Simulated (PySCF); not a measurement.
Donors bound to Al(F)3. Gas-phase values, no solvent. One relaxed conformer stands for each flexible species; it need not be the lowest. Strings in code marks are SMILES.

The S1 excitation (TDA) from two functionals at the same geometries (B3LYP-D3(BJ)/def2-SVP), both in PySCF: PBE-D3(BJ)/def2-TZVP and B3LYP-D3(BJ)/def2-TZVP. B3LYP has the VWN-RPA correlation part, as in Gaussian. Excitations are Tamm–Dancoff values on a coarser integration grid. The basis has no diffuse functions, so Rydberg states are missing or too high.

| species | PBE-D3(BJ)/def2-TZVP (eV) | B3LYP-D3(BJ)/def2-TZVP (eV) |
|---|---|---|
| free Lewis acid | 7.20 | 8.04 |
| adduct with NH3 ([Al(F)3(NH3)]) | 6.91 | 8.21 |
| adduct with N(CH3)3 ([Al(F)3(N(CH3)3)]) | 7.51 | 8.29 |
| adduct with O(CH3)2 ([Al(F)3(O(CH3)2)]) | 7.40 | 8.22 |
| free base O(CH3)2 (`COC`) | 6.46 | 7.13 |
| free base pyridine (`c1ccncc1`) | 4.35 | 4.81 |
| adduct with CH3CN | 5.48 | 7.19 |
| free base CH3CN (`C(#N)C`) | 7.79 | 7.72 |
| adduct with CH3OH | 7.04 | 8.22 |
| free base CH3OH (`OC`) | 6.50 | 6.93 |

Over these rows, drawn at random from the members with no instability flagged (it was tested for open shells, ions and some series alone), PBE minus B3LYP-D3(BJ): mean -0.81 eV, from -1.71 eV to +0.07 eV.
